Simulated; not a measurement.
Reaction (formal loss of a carbene): `CCC(N)F` → `[CH]F` + `CCN`

Computed with an electronic-structure code on PBE0-D4/def2-TZVP structures; ΔE is electronic, products minus reactants. CBS: MP2 limit from def2 TZ/QZ plus the TZ coupled-cluster correction, frozen cores. This one scheme is used for every species. Functionals use def2-TZVPP. B3LYP here is the variant with VWN-RPA as its local correlation; programs differ in this. One conformer a species, not always the lowest.

| level | ΔE (eV) | difference from CCSD(T)/CBS |
| --- | --- | --- |
| PBE-D4 | 4.55 | 0.15 |
| r2SCAN-D4 | 4.65 | 0.25 |
| PBE0-D4 | 4.65 | 0.25 |
| B3LYP-D4 | 4.37 | -0.03 |
| ωB97X-V | 4.48 | 0.08 |
| ωB97M-V | 4.40 | 0.00 |
| B2PLYP | 4.38 | -0.02 |
| PBE | 4.48 | 0.08 |
| r2SCAN | 4.63 | 0.23 |
| PBE0 | 4.59 | 0.19 |
| B3LYP | 4.26 | -0.14 |
| HF/def2-TZVPP | 3.92 | -0.48 |
| MP2/def2-TZVPP | 4.64 | 0.24 |
| SCS-MP2/def2-TZVPP | 4.43 | 0.03 |
| CCSD/def2-TZVPP | 4.31 | -0.09 |
| CCSD(T)/def2-TZVPP | 4.34 | -0.06 |
| HF/def2-QZVPP | 3.90 | -0.50 |
| MP2/def2-QZVPP | 4.67 | 0.27 |
| SCS-MP2/def2-QZVPP | 4.45 | 0.05 |
| HF/CBS(def2) | 3.90 | -0.50 |
| MP2/CBS(def2) | 4.70 | 0.30 |
| CCSD/CBS(def2) | 4.37 | -0.03 |
| CCSD(T)/CBS | 4.40 | 0 |

Largest T1 diagnostic among the species: 0.018.

From PBE to PBE0 (25 % exact exchange), in def2-TZVPP and without D4, ΔE moves by +0.10 eV. In def2-TZVPP, CCSD(T) changes the Hartree–Fock value by +0.43 eV (the triples alone add +0.03 eV) and MP2 changes it by +0.73 eV. The D4 term adds +0.11 eV with B3LYP and +0.06 eV with PBE0; it sums over pairs of atoms, weighted by their polarisabilities, and B3LYP, whose exchange is more repulsive, gets the larger term.

CCSD(T)/CBS has its own doubt, a few kJ/mol and more with outer-core shells, so smaller differences from it don't rank the levels.

Wall times of runs on species here (3 to 13 atoms): PBE-D4/def2-TZVPP single point (3 runs), 0.75 to 2.3 s each on 2 to 4 threads; B97M-V/def2-TZVPP single point (2 runs), 1.6 to 3.3 s each on 2 threads; PBE0-D4/def2-TZVP relaxation (3 runs), 6 to 21 s each on 2 to 4 threads; PBE0-D4/def2-TZVP vibrational analysis (2 runs), 5.5 to 47 s each on 2 threads. The processor was Arm Neoverse V2 (where recorded). Some hosts were shared with other jobs. The program was a development build.
